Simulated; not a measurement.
Two isomers of C3H5N: A = `CC1C=N1`, B = `C1=CNC1`.

Isolated molecules relaxed with PBE0-D4/def2-TZVP; ΔE leaves out vibrations. CCSD(T)/CBS is the MP2 limit (def2-TZVPP, def2-QZVPP) plus CCSD(T) − MP2 in def2-TZVPP, frozen cores. DFT in def2-TZVPP. B3LYP here is the variant with VWN-RPA as its local correlation; programs differ in this.

**Question.** Which isomer does CCSD(T)/CBS put lower? Give the gap. (Estimate.)

**Answer.** Computed: B, by 12.2 kJ/mol.

**Question.** Give E(B) − E(A) in kJ/mol with CCSD(T)/def2-TZVPP, CCSD/def2-TZVPP, B2PLYP, B3LYP-D4, ωB97M-V, HF/def2-TZVPP, BLYP-D4. (Estimate.)

**Answer.** Computed: CCSD(T)/def2-TZVPP -7.9, CCSD/def2-TZVPP -8.3, B2PLYP -8.5, B3LYP-D4 -12.1, ωB97M-V -12.2, HF/def2-TZVPP -6.5, BLYP-D4 -8.6. None reverses the order clearly.

**Question.** Does the order hold for the free energy at 298.15 K (harmonic terms from PBE0-D4)? (Best estimate.)

**Answer.** The calculation gave: Yes: G(B) − G(A) = -3.8 kJ/mol.

Largest T1 diagnostic: 0.012.

From r2SCAN to r2SCAN0 (25 % exact exchange), in def2-TZVPP and without D4, E(B) − E(A) moves by −3.5 kJ/mol. Leaving LDA and LC-ωPBE aside and taking each functional with its dispersion term where it has one, the values, not all of them listed here, spread over 11.7 kJ/mol, from HSE06-D4 to B97M-V. LDA lies −22.5 kJ/mol from PBE without D4.

Wall-clock times of runs on species here (9 atoms): BLYP-D4/def2-TZVPP single point (2 runs), 1.9 to 3.2 s each; B3LYP-D4/def2-TZVPP single point (2 runs), 3.2 to 5.5 s each; PBE0-D4/def2-TZVP relaxation (2 runs), 18 to 33 s each; PBE0-D4/def2-TZVP vibrational analysis (2 runs), 97 s to 2.6 min each. They ran on 2 threads of Arm Neoverse N1 or Arm Neoverse V1. The hosts were shared, so the times are rough. The program was a development build.
